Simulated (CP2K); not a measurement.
# A workflow on C4H7N (SMILES C=CC(=C)N), part 3 of 4

CP2K 2026.2. The steps go on from the part before.

### 4 The doublet cation: a geometry optimisation at MNDOD (run 3)

molecule.inp reads:

```
&FORCE_EVAL
    METHOD QS
    &DFT
        CHARGE 1
        MULTIPLICITY 2
        SPIN_POLARIZED T
        &QS
            METHOD MNDOD
            EPS_DEFAULT 1.0E-10
            &SE
                &COULOMB
                    CUTOFF [angstrom] 50
                    RC_RANGE [angstrom] 0
                &END COULOMB
                &EXCHANGE
                    CUTOFF [angstrom] 50
                    RC_RANGE [angstrom] 0
                &END EXCHANGE
            &END SE
        &END QS
        &POISSON
            PERIODIC NONE
            POISSON_SOLVER ANALYTIC
        &END POISSON
        &SCF
            SCF_GUESS ATOMIC
            EPS_SCF 1.0E-06
            MAX_SCF 100
            &DIAGONALIZATION
                ALGORITHM STANDARD
            &END DIAGONALIZATION
            &MIXING
                METHOD DIRECT_P_MIXING
                ALPHA 0.4
            &END MIXING
        &END SCF
        &PRINT
            &MOMENTS
                PERIODIC F
                REFERENCE COM
                MAX_MOMENT 1
            &END MOMENTS
            &MULLIKEN OFF
            &END MULLIKEN
            &HIRSHFELD OFF
            &END HIRSHFELD
        &END PRINT
    &END DFT
    &SUBSYS
        &CELL
            ABC 12.8 10.9 11.7
            PERIODIC NONE
        &END CELL
        &COORD
            SCALED T
            C    0.36997852   0.49319835   0.60554056
            C    0.46316656   0.53961606   0.57605226
            C    0.54415492   0.47529431   0.50784021
            C    0.62497219   0.41471294   0.55641868
            N    0.52620008   0.47483110   0.38720098
            H    0.31385398   0.54462789   0.65660081
            H    0.34280375   0.40211000   0.58153722
            H    0.48562062   0.63204945   0.60355654
            H    0.63446578   0.40797450   0.64862782
            H    0.68614602   0.36795055   0.50874432
            H    0.50141359   0.55768147   0.36011620
            H    0.59229516   0.45716927   0.34339919
        &END COORD
    &END SUBSYS
&END FORCE_EVAL
&MOTION
    &GEO_OPT
        OPTIMIZER LBFGS
        MAX_ITER 100
        MAX_FORCE 4.5E-04
        RMS_FORCE 3.0E-04
    &END GEO_OPT
    &PRINT
        &TRAJECTORY
            &EACH
                GEO_OPT 1
            &END EACH
        &END TRAJECTORY
        &FORCES ON
            &EACH
                GEO_OPT 1
            &END EACH
        &END FORCES
        &RESTART OFF
        &END RESTART
        &RESTART_HISTORY OFF
        &END RESTART_HISTORY
    &END PRINT
&END MOTION
&GLOBAL
    PROJECT_NAME molecule
    RUN_TYPE GEO_OPT
    PRINT_LEVEL LOW
&END GLOBAL
```

Started as:

```bash
OMP_NUM_THREADS=1 cp2k.psmp -i molecule.inp -o molecule.out
```

What it wrote:

```text
CP2K| version string:                                       CP2K version 2026.2
 CP2K| Input file name                                              molecule.inp

 GLOBAL| Basis set file name                                           BASIS_SET
 GLOBAL| Potential file name                                           POTENTIAL
 GLOBAL| Coordinate file name                                      __STD_INPUT__
 GLOBAL| Method name                                                        CP2K
 GLOBAL| Project name                                                   molecule
 GLOBAL| Run type                                                        GEO_OPT
 GLOBAL| FFT library                                                       FFTW3
 GLOBAL| Diagonalization library                                       ScaLAPACK
 GLOBAL| Global print level                                                  LOW
 GLOBAL| Total number of message passing processes                             1
 GLOBAL| Number of threads for this process                                    1
 GLOBAL| CPU model name                          AMD EPYC 7R43 64-Core Processor

 GENERATE|  Preliminary Number of Bonds generated:                             0
 GENERATE|  Achieved consistency in connectivity generation.

                                   2008 - 2015

 SEMIEMPIRICAL|                             Coulomb Integral cutoff/taper values
 SEMIEMPIRICAL| Cutoff [a.u.]                                             94.486
 SEMIEMPIRICAL| Taper  [a.u.]                                             94.486
 SEMIEMPIRICAL| Range  [a.u.]                                              0.000

 SEMIEMPIRICAL|                            Exchange Integral cutoff/taper values
 SEMIEMPIRICAL| Cutoff [a.u.]                                             94.486
 SEMIEMPIRICAL| Taper  [a.u.]                                             94.486
 SEMIEMPIRICAL| Range  [a.u.]                                              0.000

 TOTAL NUMBERS AND MAXIMUM NUMBERS

  Total number of            - Atomic kinds:                                   3
                             - Atoms:                                         12
                             - Shell sets:                                    17
                             - Shells:                                        17
                             - Primitive Cartesian functions:                102
                             - Cartesian basis functions:                     27
                             - Spherical basis functions:                     27

  Maximum angular momentum of the orbital basis functions:                     1

 SCF PARAMETERS         Density guess:                                    ATOMIC
                        --------------------------------------------------------
                        max_scf:                                             100
                        max_scf_history:                                       0
                        max_diis:                                              4
                        --------------------------------------------------------
                        eps_scf:                                        1.00E-06
                        eps_scf_history:                                0.00E+00
                        eps_diis:                                       1.00E-01
                        eps_eigval:                                     1.00E-05
                        --------------------------------------------------------
                        level_shift [a.u.]:                             0.000000
                        --------------------------------------------------------
                        Mixing method:                           DIRECT_P_MIXING
                        --------------------------------------------------------
                        No outer SCF

 *******************************************************************************
 ***                     STARTING GEOMETRY OPTIMIZATION                      ***
 ***                                 L-BFGS                                  ***
 *******************************************************************************

 L-BFGS| RUNNING THE L-BFGS-B CODE
 L-BFGS| Machine precision = 2.220D-16

 L-BFGS| N =           36    M =            5
 L-BFGS| This problem is unconstrained.

 L-BFGS| At X0         0 variables are exactly at the bounds

 --------------------------
 OPTIMIZATION STEP:      1
 --------------------------

 Extrapolation method: initial_guess

 Spin 1

 Number of electrons:                                                         14
 Number of occupied orbitals:                                                 14
 Number of molecular orbitals:                                                14

 Spin 2

 Number of electrons:                                                         13
 Number of occupied orbitals:                                                 13
 Number of molecular orbitals:                                                13

 Number of orbital functions:                                                 27
 Number of independent orbital functions:                                     27

 SCF WAVEFUNCTION OPTIMIZATION

[... 59 lines left out ...]
 SE_DIPOLE| Moment [Debye]         -2.71982133       0.18759939       1.43741777
[... 92 lines left out ...]
  Step     Update method      Time    Convergence         Total energy    Change
[... 76 lines left out ...]
 OPT| Maximum step size is converged                                          NO
[... 90 lines left out ...]
  Heat of formation [kcal/mol]:                               218.04301492094930
[... 27 lines left out ...]
 OPT| Convergence limit for maximum gradient                        0.0004500000
[... 84 lines left out ...]
 SE_DIPOLE| Moment [Debye]         -1.72374186       0.35226657       2.41287173
[... 28 lines left out ...]
 OPT| RMS gradient is converged                                               NO
[... 131 lines left out ...]
  *** SCF run converged in    31 steps ***
[... 33 lines left out ...]
 OPT| Convergence limit for RMS step size                           0.0015000000
[... 82 lines left out ...]
 SE_DIPOLE| Dipole type                                             non-periodic
[... 26 lines left out ...]
 OPT| Maximum gradient is converged                                           NO
[... 83 lines left out ...]
 SE_DIPOLE| Derivative [a.u.]       0.00000000       0.00000000       0.00000000
[... 54 lines left out ...]
  Step     Update method      Time    Convergence         Total energy    Change
[... 52 lines left out ...]
 OPT| Maximum step size is converged                                          NO
[... 79 lines left out ...]
  Heat of formation [kcal/mol]:                               209.59863105742659
[... 27 lines left out ...]
 OPT| Convergence limit for maximum gradient                        0.0004500000
[... 76 lines left out ...]
 SE_DIPOLE| Moment [Debye]         -1.40600519       0.59673129       2.55571052
[... 28 lines left out ...]
 OPT| RMS gradient is converged                                               NO
[... 78 lines left out ...]
 OPT| Convergence limit for maximum step size                       0.0030000000
[... 70 lines left out ...]
  Total energy [eV]:                                         -809.19333828332196
[... 27 lines left out ...]
 OPT| RMS step size is converged                                              NO
[... 73 lines left out ...]
 SE_DIPOLE| Moment [a.u.]          -0.55654233       0.23913963       1.00790125
[... 28 lines left out ...]
 OPT| Convergence limit for RMS gradient                            0.0003000000
[... 75 lines left out ...]
 OPT| Total energy [hartree]                                      -29.7374482531
[... 67 lines left out ...]
  *** SCF run converged in    19 steps ***
[... 33 lines left out ...]
 OPT| Convergence limit for RMS step size                           0.0015000000
[... 69 lines left out ...]
 SE_DIPOLE| Dipole type                                             non-periodic
[... 26 lines left out ...]
 OPT| Maximum gradient is converged                                           NO
[... 66 lines left out ...]
 SE_DIPOLE| Derivative [a.u.]       0.00000000       0.00000000       0.00000000
[... 90 lines left out ...]
 OPT| Convergence limit for maximum step size                       0.0030000000
[... 75 lines left out ...]
  Total energy [eV]:                                         -809.20416432866296
[... 27 lines left out ...]
 OPT| RMS step size is converged                                              NO
[... 73 lines left out ...]
 SE_DIPOLE| Moment [a.u.]          -0.55985976       0.23276736       1.00769621
[... 28 lines left out ...]
 OPT| Convergence limit for RMS gradient                            0.0003000000
[... 79 lines left out ...]
 OPT| Total energy [hartree]                                      -29.7377403849
[... 63 lines left out ...]
  *** SCF run converged in    15 steps ***
[... 33 lines left out ...]
 OPT| Convergence limit for RMS step size                           0.0015000000
[... 70 lines left out ...]
 SE_DIPOLE| Dipole type                                             non-periodic
[... 26 lines left out ...]
 OPT| Maximum gradient is converged                                           NO
[... 67 lines left out ...]
 SE_DIPOLE| Derivative [a.u.]       0.00000000       0.00000000       0.00000000
[... 54 lines left out ...]
  Step     Update method      Time    Convergence         Total energy    Change
[... 52 lines left out ...]
 OPT| Maximum step size is converged                                         YES
[... 2 lines left out ...]
 OPT| Convergence limit for RMS step size                           0.0015000000
 OPT| RMS step size is converged                                             YES
 OPT|
 OPT| Maximum gradient                                              0.0003325915
 OPT| Convergence limit for maximum gradient                        0.0004500000
 OPT| Maximum gradient is converged                                          YES
 OPT|
 OPT| RMS gradient                                                  0.0001707958
 OPT| Convergence limit for RMS gradient                            0.0003000000
 OPT| RMS gradient is converged                                              YES
 OPT| **************************************************************************
 OPT| Estimated peak process memory after this step [MiB]                    187

 *******************************************************************************
 ***                    GEOMETRY OPTIMIZATION COMPLETED                      ***
 *******************************************************************************

 write_final_structure: Optimization converged, writing XYZ file gladly:
  molecule-FINAL-1_23.xyz

 write_final_structure: Optimization converged, writing CIF file gladly:
  molecule-FINAL-1_23.cif

 write_final_structure: Done!

                    Reevaluating energy at the minimum

 Extrapolation method: ASPC

 Spin 1

 Number of electrons:                                                         14
 Number of occupied orbitals:                                                 14
 Number of molecular orbitals:                                                14

 Spin 2

 Number of electrons:                                                         13
 Number of occupied orbitals:                                                 13
 Number of molecular orbitals:                                                13

 Number of orbital functions:                                                 27
 Number of independent orbital functions:                                     27

 SCF WAVEFUNCTION OPTIMIZATION

  Step     Update method      Time    Convergence         Total energy    Change
  ------------------------------------------------------------------------------
     1 P_Mix/Diag. 0.40E+00    0.0     0.00052793       -29.7377712779 -2.97E+01
     2 P_Mix/Diag. 0.40E+00    0.0     0.00042941       -29.7377725678 -1.29E-06
     3 DIIS/Diag.  0.44E-04    0.0     0.00065877       -29.7377735773 -1.01E-06
     4 DIIS/Diag.  0.29E-04    0.0     0.00008333       -29.7377760807 -2.50E-06
     5 DIIS/Diag.  0.37E-04    0.0     0.00004837       -29.7377760136  6.71E-08
     6 DIIS/Diag.  0.33E-04    0.0     0.00036603       -29.7377760541 -4.05E-08
     7 DIIS/Diag.  0.67E-05    0.0     0.00004341       -29.7377761821 -1.28E-07
     8 DIIS/Diag.  0.37E-05    0.0     0.00004029       -29.7377761845 -2.39E-09
     9 DIIS/Diag.  0.26E-05    0.0     0.00001231       -29.7377761858 -1.33E-09
    10 DIIS/Diag.  0.25E-05    0.0     0.00000894       -29.7377761861 -3.37E-10
    11 DIIS/Diag.  0.24E-05    0.0     0.00001240       -29.7377761863 -2.07E-10
    12 DIIS/Diag.  0.23E-05    0.0     0.00000812       -29.7377761866 -2.63E-10
    13 DIIS/Diag.  0.22E-05    0.0     0.00002307       -29.7377761867 -1.62E-10
    14 DIIS/Diag.  0.19E-05    0.0     0.00003088       -29.7377761872 -4.18E-10
    15 DIIS/Diag.  0.16E-05    0.0     0.00004045       -29.7377761876 -4.74E-10
    16 DIIS/Diag.  0.12E-05    0.0     0.00003504       -29.7377761881 -4.78E-10
    17 DIIS/Diag.  0.76E-06    0.0     0.00003444       -29.7377761884 -2.85E-10
    18 DIIS/Diag.  0.61E-06    0.0     0.00002296       -29.7377761886 -1.64E-10
    19 DIIS/Diag.  0.53E-06    0.0     0.00001432       -29.7377761886 -4.58E-11
    20 DIIS/Diag.  0.44E-06    0.0     0.00000711       -29.7377761886 -3.25E-12
    21 DIIS/Diag.  0.36E-06    0.0     0.00000509       -29.7377761886  5.45E-12
    22 DIIS/Diag.  0.28E-06    0.0     0.00000252       -29.7377761886  6.85E-12
    23 DIIS/Diag.  0.25E-06    0.0     0.00000665       -29.7377761886  4.12E-12
    24 DIIS/Diag.  0.26E-06    0.0     0.00000195       -29.7377761886 -1.25E-11
    25 DIIS/Diag.  0.22E-06    0.0     0.00000070       -29.7377761886  2.62E-12

  *** SCF run converged in    25 steps ***

  Core-core repulsion energy [eV]:                           2037.06624172265265
  Core Hamiltonian energy [eV]:                             -1234.40312577680766
  Two-electron integral energy [eV]:                        -3223.73831770891275
  Electronic energy [eV]:                                   -2846.27228463126403

  Total energy [eV]:                                         -809.20604290861149

  Atomic reference energy [eV]:                               818.27015979667442
  Heat of formation [kcal/mol]:                               209.02351761199319

 SE_DIPOLE| Dipole type                                             non-periodic
 SE_DIPOLE| Moment [a.u.]          -0.55552835       0.23687455       1.01013886
 SE_DIPOLE| Moment [Debye]         -1.41201208       0.60207500       2.56751664
 SE_DIPOLE| Derivative [a.u.]       0.00000000       0.00000000       0.00000000

 ENERGY| Total FORCE_EVAL ( QS ) energy [hartree]            -29.737776188609452

 MEMORY| Estimated peak process memory [MiB]                                 187

 -------------------------------------------------------------------------------
 -                                                                             -
 -                                T I M I N G                                  -
 -                                                                             -
 -------------------------------------------------------------------------------
 SUBROUTINE                       CALLS  ASD         SELF TIME        TOTAL TIME
                                MAXIMUM       AVERAGE  MAXIMUM  AVERAGE  MAXIMUM
 CP2K                                 1  1.0    0.005    0.005    2.499    2.499
 cp_geo_opt                           1  2.0    0.000    0.000    2.489    2.489
 geoopt_lbfgs                         1  3.0    0.001    0.001    2.489    2.489
 cp_eval_at                          28  5.0    0.004    0.004    2.477    2.477
 cp_opt_gopt_step                    23  4.0    0.004    0.004    2.410    2.410
 qs_forces                           27  6.0    0.002    0.002    2.395    2.395
 qs_energies                         28  6.9    0.001    0.001    2.377    2.377
 scf_env_do_scf                      28  7.9    0.001    0.001    2.285    2.285
 scf_env_do_scf_inner_loop          736  8.9    0.029    0.029    2.284    2.284
 qs_scf_new_mos                     736  9.9    0.007    0.007    1.649    1.649
 calculate_dm_sparse               1526 10.9    0.003    0.003    0.845    0.845
 cp_dbcsr_plus_fm_fm_t             1526 11.9    0.011    0.011    0.840    0.840
 dbcsr_multiply_generic            1526 12.9    0.043    0.043    0.684    0.684
 rebuild_ks_matrix                  763 10.8    0.001    0.001    0.557    0.557
 build_se_fock_matrix               763 11.8    0.008    0.008    0.556    0.556
 -------------------------------------------------------------------------------

 -------------------------------------------------------------------------------
```

Wall time 3.9 s (1 thread of AMD EPYC 7R43 (Zen 3), shared host); peak memory 0.18 GiB.

Step by step:

```csv
step,energy from the first frame kept (eV),largest force (eV/Å)
1,0.0000,2.4377
2,-0.0812,2.0126
3,-0.3565,1.2948
4,-0.3937,0.8808
5,-0.4130,0.5913
6,-0.4373,0.3719
7,-0.4426,0.4441
8,-0.4474,0.1982
9,-0.4518,0.1822
10,-0.4571,0.3982
11,-0.4596,0.4655
12,-0.4622,0.1394
13,-0.4634,0.1188
14,-0.4648,0.2301
15,-0.4677,0.3424
16,-0.4691,0.2622
17,-0.4704,0.1109
18,-0.4710,0.0723
19,-0.4713,0.0753
20,-0.4718,0.1118
21,-0.4721,0.0984
22,-0.4722,0.0336
23,-0.4723,0.0239
24,-0.4723,0.0239
```

After the run. Bond lengths: C1–C2 1.344 Å, C2–C3 1.482 Å, C3–C4 1.444 Å, C3–N5 1.338 Å, C1–H6 1.091 Å, C1–H7 1.091 Å, C2–H8 1.097 Å, C4–H9 1.087 Å, C4–H10 1.087 Å, N5–H11 1.008 Å, N5–H12 1.007 Å. Some angles: C1–C2–C3 126.2°, C2–C3–C4 121.0°, C2–C3–N5 118.3°, C4–C3–N5 120.7°, C1–C2–H8 120.6°, C3–C2–H8 113.1°, C2–C1–H6 121.7°, C2–C1–H7 124.1°, C3–C4–H9 120.4°, C3–C4–H10 123.0°.

(Part 3 of 4 ends here.)
